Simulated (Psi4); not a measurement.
Psi4 was given this input:
```
memory 2 GB

molecule mol {
-1 3
O     0.275249   -0.584207   -0.623035
C     0.094019    0.903338   -0.294032
C     1.024605   -1.203596    0.342290
C    -1.279346    1.022850    0.395882
H    -0.065096    1.311894   -1.335595
H     1.248775   -2.231603    0.010340
H     1.982234   -0.682047    0.532920
H     0.501825   -1.276230    1.317668
H    -2.141258    0.558954   -0.131568
H    -1.248100    0.571009    1.396632
H    -1.516041    2.086133    0.529044
}

set {
  basis sto-3g
  reference uks
}

energy('pbe0')
print_variables()
```

### Question
What does this run give for the <S^2>, nuclear repulsion energy, total energy, number of basis functions?

### Answer

The <S^2> comes out as 2.005. The nuclear repulsion energy is 123.8441 Eh, the total energy is -190.6064 Eh and the number of basis functions is 27.

A gas-phase anion may not be bound at this level; its values then depend on the basis.

These values belong to the state on which the SCF converged, which isn't shown to be the lowest.
